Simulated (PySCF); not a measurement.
Work out the structure from these simulated measurements.

Formula: C5H8S.

- UV, strongest line: among the 10 lowest singlet transitions: S3 at 5.45 eV (227 nm, f = 0.233) [TDDFT B3LYP/def2-SVPD]
- Rotational structure: rotational constants A, B, C: 6.764, 1.973, 1.612 GHz [PBE0-D3(BJ)/def2-SVP]
- Valence photoelectron: vertical ionisation energy: 8.33 eV [ΔSCF B3LYP/def2-SVPD]
- UV, first state: lowest singlet excitation: 2.47 eV (502 nm, f = 0.000) [TDDFT B3LYP/def2-SVPD]
- NMR, other nuclei: isotropic shieldings of nuclei other than C and H, by class: -416 (1 S) ppm [GIAO CAM-B3LYP/pcSseg-2]
- 13C NMR: chemical shifts (computed TMS as zero) by class: 304.0 (1 C), 57.4 (2 C), 31.1 (2 C) ppm [GIAO CAM-B3LYP/pcSseg-2]
- Triplet: lowest triplet excitation (Tamm–Dancoff): 2.06 eV [TDA B3LYP/def2-SVPD]
- Polarisability: 80.6 au [B3LYP/def2-SVPD]
- Dipole: 3.25 D [B3LYP/def2-SVPD]

The electronic properties come from PySCF, for the isolated species, density fitting. Levels stand in brackets. Geometry: PBE0-D3(BJ)/def2-SVP, one conformer, isolated molecule. NMR values are class means; diastereotopic atoms form classes of their own.

Question: Give a SMILES that accounts for the data.

Answer: Numbering: `[S:1]=[C:2]1[CH2:3][CH2:4][CH2:5][CH2:6]1`. Its formula, C5H8S, gives 2 degrees of unsaturation: 1 ring and 1 π bond in the structure found. 5 carbons fall into 3 classes; from least to most shielded: thiocarbonyl carbon [C2] (304.0 ppm), ring CH2 carbon [C3/C6] (57.4 ppm, 2 C), ring CH2 carbon [C4/C5] (31.1 ppm, 2 C). The other shieldings belong to: -416 ppm, thiocarbonyl sulfur [S1]. S1 is mainly HOMO→LUMO (weight 1.00); the largest Löwdin shares of the orbital it empties are 0.75 on the thiocarbonyl sulfur, 0.13 on the thiocarbonyl carbon and 0.04 on each of 2 atoms of one kind (ring CH2 carbon), of the orbital it fills 0.39 on the thiocarbonyl carbon, 0.38 on the thiocarbonyl sulfur and 0.06 on each of 2 atoms of one kind (ring CH2 carbon). The optimised geometry has point group C2 and is an asymmetric top. Structure: `S=C1CCCC1`. Computed isomers that give other values at the same levels: `C1=CSCCC1` (13C chemical shifts (computed TMS as zero) by class: 139.0 (1 C), 132.9 (1 C), 31.8 (1 C), 27.4 (1 C), 26.4 (1 C) ppm); `C=C/C=C\SC` (rotational constant A: 11.392 GHz; this holds for the one conformer computed); `C=C[C@@H]1C[C@H]1S` (rotational constant A: 7.159 GHz; this holds for the one conformer computed). The assignments are read from this structure; whether some other isomer fits the data as well wasn't checked.

Wall time of the runs with 14 atoms in the input: PBE0-D3(BJ)/def2-SVP geometry optimisation (3 runs), 16 to 57 s each; TDDFT B3LYP/def2-SVPD, 64 s; CAM-B3LYP/pcSseg-2 NMR shielding (2 runs), 59 to 88 s each. They ran on one thread of Intel Xeon Platinum 8581C (where recorded). The times give a sense of scale, and aren't a controlled comparison. Some hosts were shared with other jobs, which can slow a run.
